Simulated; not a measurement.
# Cost against result

Saddle point of C2H5FOS, closed shell (C₂H₄OS (CC(O)=S) + HF → C₂H₄OS (CC(=O)S) + HF; bonds formed: H1–F7, S5–H6; bonds broken: H1–O2, H6–F7), PBE0-D4/def2-TZVP structure:

| atom | x (Å) | y (Å) | z (Å) |
| --- | --- | --- | --- |
| H1 | -0.6094 | -1.7457 | 0.0455 |
| O2 | -0.9613 | -0.6586 | 0.1665 |
| C3 | 0.0264 | 0.1082 | -0.0014 |
| C4 | -0.2196 | 1.5704 | 0.1161 |
| S5 | 1.5870 | -0.4647 | -0.3474 |
| H6 | 1.0272 | -1.8808 | -0.2958 |
| F7 | 0.0720 | -2.7153 | -0.1373 |
| H8 | -0.9880 | 1.8559 | -0.6065 |
| H9 | 0.6837 | 2.1514 | -0.0518 |
| H10 | -0.6177 | 1.7791 | 1.1121 |

Barriers are electronic and count from the start structure reached by relaxing down the imaginary mode.

Basis: as named in each row; cores frozen in the correlated methods. B3LYP uses VWN-RPA correlation. Extrapolation: Hartree–Fock as exp(−7.88 √X), correlation as X^−2.97.

Times are rough, for one single point on 4 threads of a shared host (Oxide Virtual Turin-like).

The estimate by CCSD(T) at an estimated basis limit (MP2 extrapolated from triple and quadruple zeta, plus CCSD(T) − MP2 in triple zeta) is 47.5 kJ/mol.

```
      method       basis  time (s)  barrier (kJ/mol)  method less estimate
          HF      STO-3G   under 1              42.4                  -5.1
      PBE-D4      STO-3G   under 1            -108.4                -156.0
       SPW92    def2-SVP   under 1              -2.7                 -50.2
      PBE-D4    def2-SVP   under 1              14.7                 -32.8
    B3LYP-D4       6-31G   under 1              36.6                 -10.9
     PBE0-D4    def2-SVP   under 1              30.3                 -17.2
       SPW92  def2-TZVPP   under 1               2.3                 -45.2
      PBE-D4  def2-TZVPP         1              19.8                 -27.7
     BLYP-D4  def2-TZVPP         1              26.6                 -21.0
    B3LYP-D4  def2-TZVPP         2              36.6                 -10.9
    BHLYP-D4  def2-TZVPP         2              51.9                   4.4
     PBE0-D4  def2-TZVPP         2              33.5                 -14.0
     wB97M-V    def2-SVP         2              40.8                  -6.8
   r2SCAN-D4  def2-TZVPP         2              24.9                 -22.6
CAM-B3LYP-D4  def2-TZVPP         2              36.7                 -10.9
  r2SCAN0-D4  def2-TZVPP         2              36.6                 -11.0
  RPA on PBE  def2-TZVPP         3              41.1                  -6.5
      B2PLYP  def2-TZVPP         3              40.4                  -7.1
     CCSD(T)    def2-SVP         3              48.1                   0.6
      B97M-V  def2-TZVPP         3              41.3                  -6.2
    PBE-QIDH  def2-TZVPP         3              42.0                  -5.6
     wB97X-V  def2-TZVPP         4              39.2                  -8.3
     wB97M-V  def2-TZVPP         4              44.0                  -3.6
         MP2  def2-QZVPP        13              43.3                  -4.2
     CCSD(T)  def2-TZVPP        70              46.3                  -1.2
```

All methods are single points on the PBE0-D4 structures; a negative value means that the method puts the saddle structure below the start.

The T1 diagnostic stays at or below 0.017.
